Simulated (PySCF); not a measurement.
Gas-phase reaction: C2HF3 + 2 C5H8 (cyclic) ⇌ 3 C2HF + 2 C3H7 (n-propyl)

Method: PySCF energies (xtb for GFN2) plus ideal-gas RRHO corrections (1 bar). 6-31G* has spherical d functions here. Open shells (unrestricted): C3H7 (n-propyl) (multiplicity 2); the rest are closed-shell singlets. GFN2 has no spin-polarisation term. B3LYP is the form with VWN-RPA correlation. No R ln 2 is added for the mirror-image form of C3H7 (n-propyl). The harmonic model lacks anharmonicity and excited electronic states, which grow with temperature; levels with a mode under 35 cm⁻¹ are left out. Internal rotation in C3H7 (n-propyl) is treated as a harmonic vibration of one conformer, which makes the entropy rough. Warning, point group unlike the PBE0 one: C3H7 (n-propyl) (GFN2-xTB).

ΔH° and ΔS° at 298 K: B3LYP/6-31G* 941 kJ, 391 J/K; GFN2-xTB 960 kJ, 416 J/K; HF/6-31G* 826 kJ, 380 J/K.

**Question.** With the heat capacities included, give log10 K (1 bar) at 600, 800, 1200, 1400, 1800 K from B3LYP/6-31G*, GFN2-xTB, HF/6-31G*.

**Answer.** 
```tsv
T (K)	B3LYP/6-31G*	GFN2-xTB	HF/6-31G*
600	-60.9	-61.3	-51.5
800	-40.0	-40.0	-33.1
1200	-19.2	-18.8	-14.7
1400	-13.3	-12.7	-9.5
1800	-5.4	-4.7	-2.6
```
